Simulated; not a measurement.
A run for the program: R-CCSD(T)/aug-cc-pVDZ on CH4O (SMILES CO) with ghost functions.

Input:
```yaml
crystal:
  periodic: [false, false, false]
  atoms:
    - {symbol: C, position_ang: [-0.44998375, 0.17170259, 0.48867825]}
    - {symbol: O, position_ang: [0.79079455, 0.28184996, 1.17473437]}
    - {symbol: H, position_ang: [-1.25318139, 0.70804204, 1.00507366]}
    - {symbol: H, position_ang: [-0.70256932, -0.88704816, 0.46579180]}
    - {symbol: H, position_ang: [-0.38136734, 0.53591060, -0.54148981]}
    - {symbol: H, position_ang: [1.04205003, 1.21009986, 1.21463627]}
basis:
  gaussian:
    orbitals: aug-cc-pVDZ
    ghost_atoms:
      - {symbol: Ge, position_ang: [0.01376515, -0.10181531, 4.25117321]}
      - {symbol: H, position_ang: [-0.53024978, -1.29615433, 3.45848395]}
      - {symbol: H, position_ang: [-0.57921343, 1.20604289, 3.70303049]}
      - {symbol: H, position_ang: [1.54466688, -0.05659576, 4.18729732]}
      - {symbol: H, position_ang: [-0.42024868, -0.24311245, 5.72379949]}
magnetization: {spin_polarized: false}
correlation: {method: ccsd_t, electrons: outside_noble_gas}
scf: {lower_state_search: off}
```

Output:

```
WARN dft: RAYON_NUM_THREADS=2 ignored (pool sized by the plan → 2); use --threads N
Functional definition: HF
these checks for a lower state are left out or cut short: stability, starts, cluster_reference, orbital_swaps, neighbouring_geometries, increment
integrals: 0.41 GiB planned
1322 factors; integrals over basis functions are off by at most 1.0e-3 eV
mean field: 0.36 GiB planned
mean field evaluation 1: about -3129.0769 eV, gradient 3.0e1 eV
mean field evaluation 2: about -3129.0770 eV, gradient 3.0e1 eV
mean field evaluation 4: about -3130.9682 eV, gradient 2.7e0 eV
mean field evaluation 8: about -3130.9894 eV, gradient 1.0e-4 eV
mean field -3130.98935353 eV, -115.0617364814 hartree, gradient 1.0e-6 eV, S^2 0.000000; 0 other end points of the search recorded, 0 dependent functions left out
2 core orbitals not correlated
reference -3130.98935353 eV, -115.0617364814 hartree; 7, 7 occupied and 145, 145 virtual orbitals, 1322 factors
second order -9.81468207 eV of doubles, -0.00000000 eV of singles
coupled cluster: 1.19 GiB planned
cycle   1  -10.14537966 eV  change   -3.3e-1 eV  update   6.8e-2
cycle   2  -10.38872306 eV  change   -2.4e-1 eV  update   1.9e-2
cycle   3  -10.45014713 eV  change   -6.1e-2 eV  update   9.2e-3
cycle   4  -10.44816962 eV  change    2.0e-3 eV  update   1.9e-3
cycle   5  -10.44806018 eV  change    1.1e-4 eV  update   7.3e-4
cycle   6  -10.44832905 eV  change   -2.7e-4 eV  update   2.3e-4
cycle   7  -10.44826564 eV  change    6.3e-5 eV  update   8.4e-5
cycle   8  -10.44823551 eV  change    3.0e-5 eV  update   2.9e-5
cycle   9  -10.44823666 eV  change   -1.1e-6 eV  update   1.1e-5
perturbative correction -0.28650235 eV, -0.0105287672 hartree
Total energy: -3141.72409254 eV, -115.4562308636 hartree
Checks for a lower state left out: stability, starts, cluster_reference, orbital_swaps, neighbouring_geometries, increment
```

The run converged.

Cost: around 20 core-seconds (rough).
